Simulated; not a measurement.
Input file for the program: R-CCSD(T)/aug-cc-pVDZ on C2H6 (SMILES CC) with ghost functions, monomers drawn apart or pushed together.

Input:
```yaml
crystal:
  periodic: [false, false, false]
  atoms:
    - {symbol: C, position_ang: [-0.76344559, 0.28021189, 4.40911863]}
    - {symbol: C, position_ang: [0.70796015, -0.12355897, 4.38566747]}
    - {symbol: H, position_ang: [-0.92584699, 1.22191306, 3.87938832]}
    - {symbol: H, position_ang: [-1.12435709, 0.41660468, 5.43034140]}
    - {symbol: H, position_ang: [-1.39223581, -0.48147913, 3.94199323]}
    - {symbol: H, position_ang: [1.06665594, -0.25914578, 3.36396697]}
    - {symbol: H, position_ang: [0.86794047, -1.06196717, 4.92007364]}
    - {symbol: H, position_ang: [1.33309005, 0.63660625, 4.85805918]}
basis:
  gaussian:
    orbitals: aug-cc-pVDZ
    ghost_atoms:
      - {symbol: C, position_ang: [0.42229757, -0.24328049, -0.58113659]}
      - {symbol: C, position_ang: [-0.33587133, 0.00520841, 0.31109152]}
      - {symbol: H, position_ang: [1.09553213, -0.46375577, -1.37326245]}
      - {symbol: H, position_ang: [-1.00565897, 0.22474297, 1.10641608]}
magnetization: {spin_polarized: false}
correlation: {method: ccsd_t, electrons: outside_noble_gas}
scf: {lower_state_search: off}
```

The log:

```
WARN dft: RAYON_NUM_THREADS=1 ignored (pool sized by the plan → 1); use --threads N
Functional definition: HF
these checks for a lower state are left out or cut short: stability, starts, cluster_reference, orbital_swaps, neighbouring_geometries, increment
integrals: 0.48 GiB planned
1398 factors; integrals over basis functions are off by at most 7.0e-4 eV
mean field: 0.37 GiB planned
mean field evaluation 1: about -2153.7779 eV, gradient 3.0e1 eV
mean field evaluation 2: about -2153.7779 eV, gradient 3.0e1 eV
mean field evaluation 4: about -2156.1356 eV, gradient 2.3e0 eV
mean field evaluation 8: about -2156.1586 eV, gradient 3.7e-4 eV
mean field -2156.15857164 eV, -79.2373660109 hartree, gradient 2.0e-6 eV, S^2 0.000000; 0 other end points of the search recorded, 0 dependent functions left out
2 core orbitals not correlated
reference -2156.15857164 eV, -79.2373660109 hartree; 7, 7 occupied and 155, 155 virtual orbitals, 1398 factors
second order -8.53912566 eV of doubles, -0.00000000 eV of singles
coupled cluster: 1.69 GiB planned
cycle   1  -9.25671855 eV  change   -7.2e-1 eV  update   5.7e-2
cycle   2  -9.51270341 eV  change   -2.6e-1 eV  update   1.7e-2
cycle   3  -9.53612390 eV  change   -2.3e-2 eV  update   4.5e-3
cycle   4  -9.53674602 eV  change   -6.2e-4 eV  update   1.3e-3
cycle   5  -9.53680530 eV  change   -5.9e-5 eV  update   3.2e-4
cycle   6  -9.53685753 eV  change   -5.2e-5 eV  update   9.5e-5
cycle   7  -9.53687791 eV  change   -2.0e-5 eV  update   2.3e-5
cycle   8  -9.53688606 eV  change   -8.2e-6 eV  update   6.5e-6
perturbative correction -0.26484525 eV, -0.0097328834 hartree
Total energy: -2165.96030294 eV, -79.5975729925 hartree
Checks for a lower state left out: stability, starts, cluster_reference, orbital_swaps, neighbouring_geometries, increment
```

The run converged.

Cost: roughly 12 core-seconds.
